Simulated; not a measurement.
Born–Oppenheimer molecular dynamics of C2H4OS (8 atoms, charge 0, multiplicity 1). It starts at the highest image of a converged band, a first-order saddle point between two minima.

All numbers below come from RKS PBE-D4/def2-SVP.

| Item | Value |
| --- | --- |
| ensemble | NVE (velocity Verlet) |
| time step | 0.5 fs |
| steps asked | 200 |
| starting velocities drawn for | 300 K |
| seed | 10402 |

First frame:

```xyz
8
Properties=species:S:1:pos:R:3
S -1.660 0.648 -0.565
C 0.118 0.441 -0.402
C 0.825 -0.835 -0.148
O 0.579 0.517 1.004
H -1.992 -0.502 0.089
H 0.595 1.204 -1.050
H 1.539 0.073 0.821
H 0.089 -1.603 0.195
```

Question: What does the run give?

Answer: All steps were run.

```json
{
  "steps done": "200",
  "time covered": "100 fs",
  "mean temperature over the second half": "271 K",
  "spread of the potential energy over the second half": "7.3 meV per atom",
  "mean potential energy of the second half above the start": "2.9 meV per atom"
}
```

The conserved energy stayed within 0.18 meV per atom of its start (net change 0.13 meV per atom), so the integration is sound. A run of 0.1 ps of so small a system gives no equilibrium averages. The orbitals stay closed-shell, which can raise the energy where a bond breaks towards radicals; this wasn't checked here.

Question: What happens to the structure?

Answer: The step under study would form O4–H7 and break C3–H7. These pairs go: O4–H7 1.07 → 0.98 Å, C3–H7 1.51 → 2.34 Å. In the last frame they stand as after the step (other bonds may differ from the relaxed reactants and products). It ends as one piece, C2H4OS. Pairs count as bonded within 1.25 times the sum of covalent radii (0.12 Å more for H–H). The details hang on the random start.

Question: How do temperature and energy run in time?

Answer: 
```csv
time (fs),T (K),potential energy less start (eV),conserved less start (meV/atom)
0.0,300,0.000,0.00
5.0,187,0.088,0.07
10.0,155,0.113,0.09
15.0,211,0.070,0.13
20.0,245,0.044,0.15
25.0,283,0.014,0.12
30.0,295,0.005,0.09
35.0,253,0.037,0.08
40.0,242,0.045,0.03
45.0,191,0.085,0.05
50.0,303,-0.002,0.09
55.0,407,-0.082,0.10
60.0,299,0.002,0.12
65.0,213,0.069,0.10
70.0,191,0.086,0.10
75.0,267,0.026,0.06
80.0,239,0.048,0.08
85.0,258,0.033,0.09
90.0,355,-0.042,0.06
95.0,221,0.062,0.09
100.0,121,0.140,0.13
```

The run took 5.9 min on 1 thread of Arm Neoverse V2, with other jobs on the host, peak memory 0.25 GiB.
